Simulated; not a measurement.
Run this with the program's Python interface and show what comes out.

`c4h8s_conformers.py`
```python
from dataclasses import dataclass

import dft
from rdkit import Chem
from rdkit.Chem import AllChem


@dataclass(frozen=True)
class Options:
    basis_set: str = "def2-SVP"
    functional: str = "PBE"


opts = Options()


def main() -> None:
    rd = Chem.AddHs(Chem.MolFromSmiles("C=C(C)CS"))
    ids = list(AllChem.EmbedMultipleConfs(rd, numConfs=20, randomSeed=180, pruneRmsThresh=0.4))
    field = [energy for _, energy in AllChem.MMFFOptimizeMoleculeConfs(rd)]
    distinct = {round(e, 2): i for i, e in zip(ids, field)}
    chosen = sorted(distinct.items())[:3]
    found = []
    for force_field, index in chosen:
        c4h8s = dft.Crystal.molecule()
        for atom, xyz in zip(rd.GetAtoms(), rd.GetConformer(index).GetPositions()):
            c4h8s = c4h8s.atom(atom.GetSymbol(), xyz.round(5).tolist())
        calc = (
            c4h8s.calculation()
            .basis(gaussian=opts.basis_set)
            .functional(opts.functional)
        )
        found.append(calc.run(threads=1, backend="cpu").report["free_energy_ev"])
    print("conformer   MMFF (kcal/mol)   this level (eV)")
    for (force_field, index), e in zip(chosen, found):
        print(f"{index:9d} {force_field - chosen[0][0]:17.2f} {(e - min(found)):17.3f}")


if __name__ == "__main__":
    main()
```

```console
$ python c4h8s_conformers.py
conformer   MMFF (kcal/mol)   this level (eV)
        2              0.00             0.013
        0              1.68             0.000
```

The conformers keep their force-field geometries. Run time: 6.4 s on 1 thread of Arm Neoverse V2, with other jobs on the host, peak memory 0.28 GiB.
